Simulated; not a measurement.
The same path of AlH5OSi (8 atoms, charge 0, multiplicity 1) was run twice with different band settings. Lost on the way: Al1–H2. Made: H2–O3.

Level of theory: RKS PBE0-D4/def2-SVP.

Relaxed end points:

```xyz
8
Properties=species:S:1:pos:R:3
Al 0.135 0.146 0.429
H -0.057 0.600 1.933
O 1.530 -0.740 0.035
Si 2.895 -1.592 -0.314
H 2.538 -2.933 -0.871
H 3.717 -0.857 -1.323
H 3.721 -1.793 0.916
H -0.893 0.467 -0.731
```

```xyz
8
Properties=species:S:1:pos:R:3
Al -0.320 0.260 -0.191
H 1.449 -0.289 1.831
O 1.196 -0.351 0.901
Si 2.262 -1.211 -0.230
H 1.832 -2.562 -0.697
H 3.070 -0.392 -1.180
H 3.271 -1.543 0.864
H 0.827 -0.614 -1.222
```

Common settings: spring 5.0 eV/Å²; optimiser quadratic models (default); start path through a guess of the saddle point; force threshold 0.05 eV/Å; iteration limit 60; end points relaxed.

| run | movable images | climbing image |
| --- | --- | --- |
| 1 | 7 | yes |
| 2 | 3 | no |

Task: What does each run give, and how far can it be trusted?

Result: Run 1: converged after 42 iterations, highest image 3.166 eV above the first end. Neighbouring images differ by up to 2.5 eV, so the band resolves the path poorly. A vibrational analysis at the climbing image gives one clearly imaginary mode, 1494i cm⁻¹: a first-order saddle point.
Run 2: converged after 14 iterations, highest image 2.262 eV above the first end. Neighbouring images differ by up to 2.1 eV, so the band resolves the path poorly. No image climbed, so the highest image needn't sit at the top of the path. So few images can step over the top or miss a turn of the path.
The orbitals stay closed-shell, which can raise the energy where a bond breaks towards radicals; this wasn't checked here.

Wall-clock times: PBE0-D4/def2-SVP relaxation (2 runs, 8 atoms), 22 to 39 s each; PBE0-D4/def2-SVP vibrational analysis, 72 s; PBE0-D4/def2-SVP path search (2 runs, 8 atoms), 99 s to 10 min each. They ran on one thread of Arm Neoverse V1. Launch command: `dft run input.yaml --threads 1 --pin off --max-ram 2048MiB --backend cpu --events-out ev --progress --plain --runs-dir out`. This isn't a like-for-like benchmark. The hosts were shared, so the times are rough. The program was a development build.
